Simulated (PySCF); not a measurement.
# CH2N (SMILES C=[N]) at NEVPT2(11,10)/STO-3G

Aim: the vertical doublet–quartet gap of CH2N at NEVPT2(11,10)/STO-3G, from 2 runs. The job is set up through a Python script.

Program for the calculation: PySCF 2.14.0.

9 further runs of the same task are left out: 1 that didn't finish, 8 set aside as unsound or not needed.

**1. The molecule**

CH2N: 4 atoms, total charge 0, spin state doublet. As SMILES, `C=[N]`. Geometry: relaxed at GFN2-xTB.

Bond lengths: C1–N2 1.214 Å, C1–H3 1.097 Å, C1–H4 1.097 Å. Angles: N2–C1–H3 123.9°, N2–C1–H4 123.9°, H3–C1–H4 112.2°.

**2. A single-point energy at NEVPT2(11,10)/STO-3G**

input.xyz reads:

```xyz
4
CH2N
C      0.002710     0.001910    -0.000060
N      0.728320     0.589110     0.775720
H     -0.865040     0.458820    -0.492030
H      0.134020    -1.049840    -0.283630
```

calc.py reads:

```python
# C=[N]
import numpy
from pyscf import gto, scf, mp, mcscf, mrpt

mol = gto.M(
    atom='input.xyz',
    charge=0,
    basis='sto-3g',
    spin=1,
    verbose=3,
    max_memory=1860,
)

mf = scf.ROHF(mol)
mf.conv_tol = 1e-10
mf.kernel()
if not mf.converged:
    mf = mf.newton().run(mf.mo_coeff, mf.mo_occ)

pt = mp.MP2(scf.addons.convert_to_uhf(mf)).run()
noons, natorbs = mcscf.addons.make_natural_orbitals(pt)
print('natural occupations', numpy.round(noons[:40], 4))
cas = mcscf.CASSCF(mf, 10, 11)
cas.fix_spin_(ss=0.75)
cas.natorb = True
cas.kernel(natorbs)
e_pt2 = mrpt.NEVPT(cas).kernel()
e_tot = cas.e_tot + e_pt2
print('Final energy', e_tot)
```

Command:

```bash
$ OMP_NUM_THREADS=1 python calc.py
```

Log:

```text
converged SCF energy = -92.2263500759501
E(UMP2) = -92.3261515352524  E_corr = -0.0998014593022373
E(SCS-UMP2) = -92.3314899283799  E_corr = -0.105139852429794
natural occupations [2.     2.     1.9965 1.9904 1.9868 1.9838 1.9537 1.0008 0.0493 0.0163
 0.0118 0.0107]
CASSCF energy = -92.3593258641887
CASCI E = -92.3593258641887  E(CI) = -31.6136649447130  S^2 = 0.7500000
Sr    (-1)',   E = -0.00000000000000
Si    (+1)',   E = -0.00024173555884
Sijrs (0)  ,   E = 0.00000000000000
Sijr  (+1) ,   E = -0.00000000000000
Srsi  (-1) ,   E = -0.00000000000000
Srs   (-2) ,   E = 0.00000000000000
Sij   (+2) ,   E = -0.00015408151729
Sir   (0)' ,   E = -0.00000000000000
Nevpt2 Energy = -0.000395817076124
Final energy -92.35972168126486
```

Wall time 31 s (1 thread of Arm Neoverse V1, shared host); peak memory 0.17 GiB.

**3. The quartet, same level**

start.xyz reads:

```xyz
4

C      0.002710     0.001910    -0.000060
N      0.728320     0.589110     0.775720
H     -0.865040     0.458820    -0.492030
H      0.134020    -1.049840    -0.283630
```

calc.py reads:

```python
import numpy
from pyscf import gto, scf, mp, mcscf, mrpt

mol = gto.M(
    atom='start.xyz',
    basis='sto-3g',
    verbose=4,
    spin=3,
    max_memory=1860,
    charge=0,
)

myscf = scf.ROHF(mol)
myscf.conv_tol = 1e-10
myscf.kernel()
if not myscf.converged:
    myscf = myscf.newton().run(myscf.mo_coeff, myscf.mo_occ)

pt = mp.MP2(scf.addons.convert_to_uhf(myscf)).run()
noons, natorbs = mcscf.addons.make_natural_orbitals(pt)
print('natural occupations', numpy.round(noons[:40], 4))
cas = mcscf.CASSCF(myscf, 10, 11)
cas.fix_spin_(ss=3.75)
cas.natorb = True
cas.kernel(natorbs)
e_pt2 = mrpt.NEVPT(cas).kernel()
e_final = cas.e_tot + e_pt2
print('E(%s) = %.9f' % ('NEVPT2', e_final))
```

Command:

```bash
$ OMP_NUM_THREADS=1 python calc.py
```

Log:

```text
PySCF version 2.14.0

[INPUT] num. atoms = 4
[INPUT] num. electrons = 15
[INPUT] charge = 0
[INPUT] spin (= nelec alpha-beta = 2S) = 3
[INPUT] symmetry False subgroup None
[INPUT] Mole.unit = angstrom
[INPUT] Symbol           X                Y                Z      unit          X                Y                Z       unit  Magmom
[INPUT]  1 C      0.002710000000   0.001910000000  -0.000060000000 AA    0.005121157798   0.003609376898  -0.000113383567 Bohr   0.0
[INPUT]  2 N      0.728320000000   0.589110000000   0.775720000000 AA    1.376325331043   1.113256557243   1.465898349348 Bohr   0.0
[INPUT]  3 H     -0.865040000000   0.458820000000  -0.492030000000 AA   -1.634688686794   0.867044140473  -0.929801945070 Bohr   0.0
[INPUT]  4 H      0.134020000000  -1.049840000000  -0.283630000000 AA    0.253261095214  -1.983910074613  -0.535983020710 Bohr   0.0

nuclear repulsion = 28.0211444761638
number of shells = 8
number of NR pGTOs = 36
number of NR cGTOs = 12
basis = sto-3g
ecp = {}

******** <class 'pyscf.scf.rohf.ROHF'> ********
method = ROHF
initial guess = minao
damping factor = 0
level_shift factor = 0
DIIS = <class 'pyscf.scf.diis.CDIIS'>
diis_start_cycle = 1
diis_space = 8
diis_damp = 0
SCF conv_tol = 1e-10
SCF conv_tol_grad = None
SCF max_cycles = 50
direct_scf = True
direct_scf_tol = 1e-13
num. doubly occ = 6  num. singly occ = 3
Set gradient conv threshold to 1e-05
init E= -92.3410101460357
  HOMO = 0.179751640527578  LUMO = 0.569499011032736  gap/eV = 10.60557
cycle= 1 E= -92.018329912863  delta_E= 0.323  |g|= 0.202  |ddm|=  2.1
  HOMO = 0.158411709471877  LUMO = 0.628539136352578  gap/eV = 12.79282
cycle= 2 E= -92.0537105829314  delta_E= -0.0354  |g|= 0.0667  |ddm|= 0.296
  HOMO = 0.139048806649952  LUMO = 0.663706556763216  gap/eV = 14.27666
cycle= 3 E= -92.056541805056  delta_E= -0.00283  |g|= 0.0134  |ddm|= 0.117
  HOMO = 0.138101444883756  LUMO = 0.664280002918193  gap/eV = 14.31805
cycle= 4 E= -92.0567063375728  delta_E= -0.000165  |g|= 0.00172  |ddm|= 0.0309
  HOMO = 0.138868284642019  LUMO = 0.664101595753195  gap/eV = 14.29233
cycle= 5 E= -92.0567108882761  delta_E= -4.55e-06  |g|= 0.000334  |ddm|= 0.00447
  HOMO = 0.138892897138656  LUMO = 0.664129633000348  gap/eV = 14.29242
cycle= 6 E= -92.0567110345031  delta_E= -1.46e-07  |g|= 8.51e-05  |ddm|= 0.000765
  HOMO = 0.138890078250762  LUMO = 0.664123905093562  gap/eV = 14.29234
cycle= 7 E= -92.0567110786811  delta_E= -4.42e-08  |g|= 6.42e-05  |ddm|= 0.000471
  HOMO = 0.138896545553416  LUMO = 0.664122664508399  gap/eV = 14.29213
cycle= 8 E= -92.0567111394753  delta_E= -6.08e-08  |g|= 2.76e-05  |ddm|= 0.00106
  HOMO = 0.138892634249771  LUMO = 0.664123428803052  gap/eV = 14.29226
cycle= 9 E= -92.0567111514594  delta_E= -1.2e-08  |g|= 1.76e-06  |ddm|= 0.00071
  HOMO = 0.138892780008683  LUMO = 0.664123694518555  gap/eV = 14.29226
cycle= 10 E= -92.0567111514658  delta_E= -6.38e-12  |g|= 5.31e-07  |ddm|= 1.26e-05
  HOMO = 0.138892775221653  LUMO = 0.6641236911348  gap/eV = 14.29226
Extra cycle  E= -92.0567111514663  delta_E= -4.69e-13  |g|= 2.45e-07  |ddm|= 2.07e-06
converged SCF energy = -92.0567111514663

******** <class 'pyscf.mp.ump2.UMP2'> ********
nocc = (np.int64(9), np.int64(6)), nmo = (12, 12)
E(UMP2) = -92.0993869045263  E_corr = -0.0426757530600298
E(SCS-UMP2) = -92.1046888150702  E_corr = -0.0479776636039569
E_corr(same-spin) = -0.00373066161701404
E_corr(oppo-spin) = -0.0389450914430158
natural occupations [2.     2.     1.9985 1.9937 1.9909 1.9898 1.0009 1.0003 0.9994 0.0102
 0.0093 0.007 ]

******** <class 'pyscf.mcscf.mc1step.CASSCF'> ********
CAS (7e+4e, 10o), ncore = 2, nvir = 0
max_cycle_macro = 50
max_cycle_micro = 4
conv_tol = 1e-07
conv_tol_grad = None
orbital rotation max_stepsize = 0.02
orbital rotation threshold for CI restart = 0.01
augmented hessian ah_max_cycle = 30
augmented hessian ah_conv_tol = 1e-12
augmented hessian ah_linear dependence = 1e-14
augmented hessian ah_level shift = 1e-08
augmented hessian ah_start_tol = 2.5
augmented hessian ah_start_cycle = 3
augmented hessian ah_grad_trust_region = 3
kf_trust_region = 3
kf_interval = 4
ci_response_space = 4
ci_grad_trust_region = 3
with_dep4 0
natorb = True
canonicalization = True
sorting_mo_energy = False
ao2mo_level = 2
internal_rotation = False
******** <class 'pyscf.fci.addons.SpinPenaltyFCISolver'> ********
max. cycles = 50
conv_tol = 1e-08
davidson only = True
linear dependence = 1e-12
level shift = 0.001
max iter space = 12
nroots = 1
pspace_size = 400
spin = None
CASCI E = -92.1253916018157  S^2 = 3.7500000
Set conv_tol_grad to 0.000316228
macro iter   1 (  8 JK    3 micro), CASSCF E = -92.1254104379973  dE = -1.88361816e-05  S^2 = 3.7500000
               |grad[o]|=0.00405  |grad[c]|=0.000928  |ddm|=0.000302  |maxRot[o]|=0.0221
macro iter   2 (  3 JK    1 micro), CASSCF E = -92.1254147712297  dE = -4.33323241e-06  S^2 = 3.7500000
               |grad[o]|=0.00056  |grad[c]|=0.000251  |ddm|=3.9e-05  |maxRot[o]|=0.00774
macro iter   3 (  1 JK    1 micro), CASSCF E = -92.1254147716230  dE = -3.93342248e-10  S^2 = 3.7500000
               |grad[o]|=1.53e-05  |grad[c]|=2.45e-05  |ddm|=    0  |maxRot[o]|=    0
1-step CASSCF converged in   3 macro ( 12 JK   5 micro) steps
CASSCF canonicalization
Natural occ [1.9954603  1.98574954 1.97571758 1.97397829 1.00571146 1.00110585
 0.99500404 0.02814655 0.02345388 0.01567251]
Natural orbital (expansion on meta-Lowdin AOs) in CAS space
               #1        #2        #3        #4        #5
0 C 1s           0.00432  -0.00340   0.00912  -0.00000  -0.00001
0 C 2s          -0.13630  -0.45070   0.53495  -0.00001  -0.00197
0 C 2px         -0.06660  -0.29070  -0.29639  -0.39628  -0.41487
0 C 2py         -0.05408  -0.23495  -0.23915   0.59890  -0.19969
0 C 2pz         -0.07277  -0.30928  -0.31273  -0.08249   0.54327
1 N 1s          -0.03120  -0.00211  -0.00000   0.00000  -0.00001
1 N 2s          -0.89380  -0.18979  -0.09796   0.00009  -0.00110
1 N 2px         -0.23879   0.43184   0.01183  -0.12865  -0.41169
1 N 2py         -0.19344   0.34964   0.00972   0.19420  -0.19904
1 N 2pz         -0.25719   0.46324   0.01365  -0.02686   0.53268
2 H 1s          -0.06447  -0.03256   0.48020   0.45946  -0.00035
3 H 1s          -0.06446  -0.03277   0.47989  -0.45976  -0.00035
               #6        #7        #8        #9        #10
0 C 1s          -0.00000  -0.00001  -0.00835   0.00000  -0.00239
0 C 2s          -0.00002   0.00298   0.66388  -0.00004   0.22647
0 C 2px         -0.00850   0.40926  -0.11589  -0.37859   0.41195
0 C 2py          0.01289   0.19708  -0.09291   0.57246   0.33280
0 C 2pz         -0.00175  -0.53527  -0.11864  -0.07869   0.43872
1 N 1s          -0.00000   0.00001   0.00320   0.00000   0.00613
1 N 2s          -0.00001  -0.00031  -0.10432  -0.00016  -0.37942
1 N 2px          0.51860  -0.41633   0.12943   0.12301   0.30993
1 N 2py         -0.78371  -0.20087   0.10439  -0.18553   0.25096
1 N 2pz          0.10797   0.54173   0.13655   0.02575   0.33174
2 H 1s           0.22905  -0.00115  -0.48279  -0.48584   0.17730
3 H 1s          -0.22912  -0.00115  -0.48247   0.48633   0.17674
<CAS-nat-orb|mo-hf>  3      3       -0.62245642
<CAS-nat-orb|mo-hf>  3      6       -0.71206215
<CAS-nat-orb|mo-hf>  4      3       -0.75659760
<CAS-nat-orb|mo-hf>  4      6        0.65362272
<CAS-nat-orb|mo-hf>  5      4        0.94594755
<CAS-nat-orb|mo-hf>  6      5        0.99965733
<CAS-nat-orb|mo-hf>  7      7        0.99996970
<CAS-nat-orb|mo-hf>  8      8       -0.99947491
<CAS-nat-orb|mo-hf>  9      9       -0.99996979
<CAS-nat-orb|mo-hf>  10     10       0.98436308
<CAS-nat-orb|mo-hf>  11     11       0.99981686
<CAS-nat-orb|mo-hf>  12     12      -0.98436530
CASSCF energy = -92.1254147716230
CASCI E = -92.1254147716230  E(CI) = -31.3860461674338  S^2 = 3.7500000

******** <class 'pyscf.mrpt.nevpt2.NEVPT'> ********
NEVPT2 (7e+4e, 10o), ncore = 2, nvir = 0
root = 0
Natural occ [1.9954603  1.98574954 1.97571758 1.97397829 1.00571146 1.00110585
 0.99500404 0.02814655 0.02345388 0.01567251]
Natural orbital (expansion on meta-Lowdin AOs) in CAS space
               #1        #2        #3        #4        #5
0 C 1s           0.00432  -0.00340   0.00912  -0.00000  -0.00001
0 C 2s          -0.13630  -0.45070   0.53495  -0.00001  -0.00197
0 C 2px         -0.06660  -0.29070  -0.29639  -0.39628  -0.41487
0 C 2py         -0.05408  -0.23495  -0.23915   0.59890  -0.19969
0 C 2pz         -0.07277  -0.30928  -0.31273  -0.08249   0.54327
1 N 1s          -0.03120  -0.00211  -0.00000   0.00000  -0.00001
1 N 2s          -0.89380  -0.18979  -0.09796   0.00009  -0.00110
1 N 2px         -0.23879   0.43184   0.01183  -0.12865  -0.41169
1 N 2py         -0.19344   0.34964   0.00972   0.19420  -0.19904
1 N 2pz         -0.25719   0.46324   0.01365  -0.02686   0.53268
2 H 1s          -0.06447  -0.03256   0.48020   0.45946  -0.00035
3 H 1s          -0.06446  -0.03277   0.47989  -0.45976  -0.00035
               #6        #7        #8        #9        #10
0 C 1s          -0.00000  -0.00001  -0.00835   0.00000  -0.00239
0 C 2s          -0.00002   0.00298   0.66388  -0.00004   0.22647
0 C 2px         -0.00850   0.40926  -0.11589  -0.37859   0.41195
0 C 2py          0.01289   0.19708  -0.09291   0.57246   0.33280
0 C 2pz         -0.00175  -0.53527  -0.11864  -0.07869   0.43872
1 N 1s          -0.00000   0.00001   0.00320   0.00000   0.00613
1 N 2s          -0.00001  -0.00031  -0.10432  -0.00016  -0.37942
1 N 2px          0.51860  -0.41633   0.12943   0.12301   0.30993
1 N 2py         -0.78371  -0.20087   0.10439  -0.18553   0.25096
1 N 2pz          0.10797   0.54173   0.13655   0.02575   0.33174
2 H 1s           0.22905  -0.00115  -0.48279  -0.48584   0.17730
3 H 1s          -0.22912  -0.00115  -0.48247   0.48633   0.17674
<CAS-nat-orb|mo-hf>  3      3       -0.62245642
<CAS-nat-orb|mo-hf>  3      6       -0.71206215
<CAS-nat-orb|mo-hf>  4      3       -0.75659760
<CAS-nat-orb|mo-hf>  4      6        0.65362272
<CAS-nat-orb|mo-hf>  5      4        0.94594755
<CAS-nat-orb|mo-hf>  6      5        0.99965733
<CAS-nat-orb|mo-hf>  7      7        0.99996970
<CAS-nat-orb|mo-hf>  8      8       -0.99947491
<CAS-nat-orb|mo-hf>  9      9       -0.99996979
<CAS-nat-orb|mo-hf>  10     10       0.98436308
<CAS-nat-orb|mo-hf>  11     11       0.99981686
<CAS-nat-orb|mo-hf>  12     12      -0.98436530
Sr    (-1)',   E = -0.00000000000000
Si    (+1)',   E = -0.00020789412067
Sijrs (0)  ,   E = 0.00000000000000
Sijr  (+1) ,   E = -0.00000000000000
Srsi  (-1) ,   E = -0.00000000000000
Srs   (-2) ,   E = 0.00000000000000
Sij   (+2) ,   E = -0.00014668495236
Sir   (0)' ,   E = -0.00000000000000
Nevpt2 Energy = -0.000354579073029
E(NEVPT2) = -92.125769351
```

It took 17 s on 1 thread of Arm Neoverse V1, shared host; peak memory 0.16 GiB.

**4. Outcome**

Level: NEVPT2(11,10)/STO-3G.

```
                                        quantity         value
                           doublet: total energy  -92.35972 Eh
   doublet: dipole moment (Hartree–Fock density)        1.84 D
                           quartet: total energy  -92.12577 Eh
   quartet: dipole moment (Hartree–Fock density)        1.69 D
vertical energy of the quartet above the doublet      6.366 eV
```

What this shows: At this shape the quartet lies 6.37 eV (147 kcal/mol) above the doublet. In a minimal basis such a difference can be off by several eV, whatever the method. Mulliken charges (quartet) of the mean-field density run from -0.12 on N2 to +0.09 on H3.
